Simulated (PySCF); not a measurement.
Isomers of C3H4ClF, mass 93.999 u with the commonest isotopes. The calculation used PBE0-D3(BJ)/def2-SVP geometry optimisation, gas phase in PySCF 2.14.0. One conformer each, none proved a minimum here; rigid rotors.

Question: Order these by radius of gyration √(Σ m r²/M), smallest first.
A. `C/C(Cl)=C/F`
B. `FC1(Cl)CC1`
C. `[CH2:1]=[C:2]([F:3])[CH2:4][Cl:5]` with C1–C2–C4–Cl5 117° (3-chloro-2-fluoroprop-1-ene)

Answer: B (1.473 Å), A (1.608 Å), C (1.658 Å).

Question: Order these by out-of-plane moment Σ m c² = (Ia + Ib − Ic)/2, smallest first.
A. `[CH2:1]=[C:2]([F:3])[CH2:4][Cl:5]` with C1–C2–C4–Cl5 117°
B. `FC1(Cl)CC1`
C. `C/C(Cl)=C/F`

Answer: C (1.59 u·Å²), A (14.43 u·Å²), B (20.44 u·Å²).

Question: Order these by rotational constant A, largest first.
A. `ClC1(F)CC1`
B. `C(=C(/Cl)C)/F`
C. `[CH2:1]=[C:2]([F:3])[CH2:4][Cl:5]` with C1–C2–C4–Cl5 117°

Answer: C (8028 MHz), A (6255 MHz), B (5052 MHz).

```tsv
SMILES	point group	Ia (u·Å²)	Ib (u·Å²)	Ic (u·Å²)	κ	μa (D)	μb (D)	μc (D)
FC1(Cl)CC1	Cs	80.79	143.62	183.54	-0.56	1.46	1.41	0.00
C/C(Cl)=C/F	Cs	100.03	144.48	241.33	-0.05	0.52	2.39	0.00
C=C(F)CCl	C1	62.95	209.95	244.04	-0.89	1.04	1.76	1.05
```

Run times: 3 timed runs behind this (PBE0-D3(BJ)/def2-SVP geometry optimisation; inputs of 9 atoms) took 21 to 26 s of wall time each, on one thread of various Arm Neoverse and Intel Xeon processors. The hosts were shared, so the times are rough.
